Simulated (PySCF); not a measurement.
**Substituent effects on chemical shifts**

Parent skeleton `[CH2:1]=[O:2]`; one hydrogen on atom 1 is replaced by X. Hydrogens on one atom are averaged.

Computational details: GIAO PBE0/pcSseg-1 shieldings, geometry: GFN2-xTB, in PySCF 2.14.0 with density-fitted response routines (one conformer, isolated molecule, non-relativistic, one averaged value for each set of equivalent atoms).

Shifts are taken against calculated references (same method and geometry level): 13C (186.93 ppm) and 1H (31.72 ppm) against TMS; 17O (336.08 ppm) vs H2O.

Parent (X = H): C1 198.8, O2 797.2, H(C1) 10.06 ppm. Effects are Δδ = δ(X) − δ(H), positive for deshielding.

Problem. Order these by the shift of H(C1), most shielded first.
A. X = NMe2
B. X = N(SiH3)2
C. X = N-pyrrolyl
D. X = iPr
E. X = OSiH3
F. X = CH2CF3

Solution. A (-2.11 ppm), E (-1.95 ppm), B (-1.78 ppm), C (-1.16 ppm), D (-0.45 ppm), F (-0.05 ppm).

Problem. Order these by the shift of O2, most shielded first.
A. X = OSiH3
B. X = NHSiH3
C. X = NMe2
D. X = cPent
E. X = CH2CF3
F. X = allyl

Solution. C (-385.1 ppm), B (-345.3 ppm), A (-333.8 ppm), D (-138.2 ppm), F (-86.1 ppm), E (-64.6 ppm).

Problem. Order these by the shift of C1, most shielded first.
A. X = NHSiH3
B. X = N(SiH3)2
C. X = OSiH3
D. X = NMe2
E. X = cPent
F. X = iPr

Solution. D (-36.8 ppm), C (-33.6 ppm), A (-30.3 ppm), B (-24.8 ppm), E (+6.6 ppm), F (+11.0 ppm).

Unscaled 17O shifts of doubly bonded oxygen tend to come out too high, by tens of ppm or more. Experimental scales use liquid or dissolved standards, which lie at an offset from isolated H2O (liquid H2O: subtract about 36 ppm).

Run times: 10 timed runs behind this (PBE0/pcSseg-1 NMR shielding; inputs of 4 to 17 atoms) took 1.8 to 23 s of wall time each (median 10 s), on one thread (processor not recorded).
